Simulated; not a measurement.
How the surface energy of the (100) face of diamond moves with the method

No measured value is used here.

| level (code) | value (J/m²) |
|---|---|
| LDA | (withheld) |
| PBE | 8.47 |
| r²SCAN | 9.04 |
| HSE06 | 9.82 |

Question: Fill in the missing entries.

Answer: 
- LDA, value (J/m²): 9.35

Computed faces are unreconstructed. Each level is taken at its own relaxed cell. The program's density-functional and Hartree–Fock values are scalar-relativistic unless marked +SOC, with PAW data made under PBE.
